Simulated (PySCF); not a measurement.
A geometry optimisation, step by step.

Nitrosyl chloride, ClNO.
Atom-mapped SMILES: `[O:1]=[N:2][Cl:3]`

Method: PBE0-D3(BJ)/def2-SVP geometry optimisation, gas phase in PySCF; density fitting, grid level 1; the optimiser is geomeTRIC in internal coordinates, started from a GFN2-xTB structure. The frame can shift and turn from step to step; on so coarse a grid that alone can change the energy by a few meV, and forces under 0.02 eV/Å are noise.

Step 0: E = -16042.3572 eV, largest atomic force 2.563 eV/Å
```
atom  x, y, z in Å  |  force x, y, z in eV/Å
O1     -1.123   -0.300   -0.002    1.281   0.936  -0.013
N2     -0.264    0.484   -0.012   -2.544  -0.312   0.001
Cl3     1.398   -0.187    0.002    1.263  -0.624   0.013
```

Step 1: E = -16042.4839 eV, largest atomic force 0.907 eV/Å
```
atom  x, y, z in Å  |  force x, y, z in eV/Å
O1     -0.374    0.703   -0.842   -0.163   0.509  -0.733
N2     -0.526    0.243    0.176   -0.022  -0.250   0.480
Cl3     0.912   -0.951    0.655    0.185  -0.260   0.252
```

Step 2: E = -16042.4937 eV, largest atomic force 0.335 eV/Å
```
atom  x, y, z in Å  |  force x, y, z in eV/Å
O1     -0.397    0.724   -0.852    0.109  -0.165   0.176
N2     -0.513    0.240    0.166   -0.225   0.214  -0.126
Cl3     0.922   -0.969    0.675    0.116  -0.050  -0.050
```

Step 3: E = -16042.4959 eV, largest atomic force 0.169 eV/Å
```
atom  x, y, z in Å  |  force x, y, z in eV/Å
O1     -0.391    0.720   -0.851    0.004  -0.049   0.090
N2     -0.519    0.243    0.169   -0.078   0.107  -0.104
Cl3     0.922   -0.967    0.671    0.074  -0.058   0.015
```

Step 4: E = -16042.4965 eV, largest atomic force 0.077 eV/Å
```
atom  x, y, z in Å  |  force x, y, z in eV/Å
O1     -0.390    0.719   -0.850   -0.015  -0.007   0.035
N2     -0.521    0.245    0.168   -0.026   0.047  -0.056
Cl3     0.924   -0.969    0.671    0.041  -0.040   0.021
```

Step 5: E = -16042.4967 eV, largest atomic force under 0.02 eV/Å
```
atom  x, y, z in Å  |  force x, y, z in eV/Å
O1     -0.391    0.720   -0.851   -0.009   0.011  -0.003
N2     -0.523    0.247    0.167    0.004  -0.001  -0.005
Cl3     0.927   -0.972    0.673    0.006  -0.010   0.008
```

Question: Summarise the path.

Answer: The energy falls by 0.1395 eV from step 0 to step 5; nine tenths of that is first reached at step 1. It falls at every step. The largest force goes from 2.563 to under 0.02 eV/Å. Among the bonds N2–Cl3 changes most, from 1.792 to 1.960 Å; the atoms move by 0.070 Å rms after alignment.

Question: Follow the energy, the force and the coordinates that change most from start to end.

Answer: 
```tsv
step	E above end (eV)	largest force (eV/Å)	N2–Cl3 (Å)	O1=N2 (Å)	O1–N2–Cl3 (°)
0	0.1395	2.563	1.792	1.163	115.6
1	0.0129	0.907	1.930	1.126	112.1
2	0.0030	0.335	1.944	1.133	115.2
3	0.0008	0.169	1.948	1.132	114.2
4	0.0003	0.077	1.953	1.131	114.0
5	0.0000	under 0.02	1.960	1.130	114.0
```

The cost below is that of the whole optimisation. The run took 3.3 s of wall time on Arm Neoverse V1, one thread, shared host with 32 logical CPUs at a one-minute load of 7.3, and the process peaked at 0.26 GiB of memory.
